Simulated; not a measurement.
in.yaml

```yaml
crystal:
  periodic: [false, false, false]
  atoms:
    - {symbol: Ge, position_ang: [0.000000, 0.003702, 1.173607]}
    - {symbol: Ge, position_ang: [0.000000, -0.043821, -1.230994]}
    - {symbol: H, position_ang: [0.000000, 2.605041, 3.266918]}
    - {symbol: H, position_ang: [0.000000, -1.264724, 2.060983]}
    - {symbol: H, position_ang: [0.000000, 1.551041, -1.192093]}
basis:
  gaussian: {orbitals: cc-pVDZ}
magnetization: {spin_polarized: false, initial_magnetization: 1}
correlation: {method: ccsd, electrons: outside_noble_gas}
accuracy: high
output: {forces: true}
```

```sh
$ dft run in.yaml --threads 1 --pin off --events-out ev --progress --plain --max-ram 2393MiB
```

Output:

```
1436 factors; integrals over basis functions are off by at most 4.6e-9 eV
mean field evaluation 1: about -112984.6529 eV, gradient 1.4e1 eV
mean field evaluation 2: about -112984.6693 eV, gradient 1.4e1 eV
mean field evaluation 4: about -112985.7075 eV, gradient 9.1e0 eV
mean field evaluation 8: about -112986.6102 eV, gradient 2.5e-1 eV
mean field evaluation 16: about -112986.6123 eV, gradient 2.8e-8 eV
mean field evaluation 32: about -112983.6967 eV, gradient 3.2e-1 eV
mean field evaluation 64: about -112987.6929 eV, gradient 7.0e-3 eV
mean field evaluation 96: about -112987.5614 eV, gradient 2.2e-2 eV
mean field evaluation 128: about -112987.7264 eV, gradient 1.9e0 eV
mean field evaluation 160: about -112987.7596 eV, gradient 8.2e-2 eV
...
cycle  12  -7.26587115 eV  change   -1.6e-7 eV  update   6.4e-8
cycle  13  -7.26587120 eV  change   -5.3e-8 eV  update   2.8e-8
cycle  14  -7.26587119 eV  change    9.3e-9 eV  update   1.8e-8
cycle  15  -7.26587120 eV  change   -1.1e-8 eV  update   1.2e-8
cycle  16  -7.26587120 eV  change   -1.5e-9 eV  update   7.3e-9
cycle  17  -7.26587120 eV  change  -6.2e-10 eV  update   5.0e-9
cycle  18  -7.26587120 eV  change   3.5e-10 eV  update   3.6e-9
cycle  19  -7.26587120 eV  change   7.8e-10 eV  update   1.9e-9
cycle  20  -7.26587120 eV  change   -1.5e-9 eV  update  9.9e-10
cycle  21  -7.26587120 eV  change  -6.5e-10 eV  update  5.2e-10
WARN: the results are in doubt because among natural orbitals full CI differs from the method by -0.116 eV
the calculation of the forces begins
Total energy: -112993.87816388 eV, -4152.4484325211 hartree
Atom 0 at     0.000000     0.003702     1.173607 Å, force    -0.000000     0.444942     0.373222 eV/Å
Atom 1 at     0.000000    -0.043821    -1.230994 Å, force     0.000000     0.021181    -0.309187 eV/Å
Atom 2 at     0.000000     2.605041     3.266918 Å, force    -0.000000     0.005657     0.007695 eV/Å
Atom 3 at     0.000000    -1.264724     2.060983 Å, force    -0.000000    -0.464549     0.127119 eV/Å
Atom 4 at     0.000000     1.551041    -1.192093 Å, force     0.000000    -0.007230    -0.198849 eV/Å
Dipole moment:    -0.000000    -0.034978     0.012571 e Å
In doubt: among natural orbitals full CI differs from the method by -0.116 eV
```

Forces (eV/Å):
```
Ge   0.000  0.445  0.373
Ge   0.000  0.021 -0.309
H    0.000  0.006  0.008
H    0.000 -0.465  0.127
H    0.000 -0.007 -0.199
```

Ran on 1 thread of AMD EPYC 9R14, shared host: 68 s wall, 0.39 GiB peak host memory.
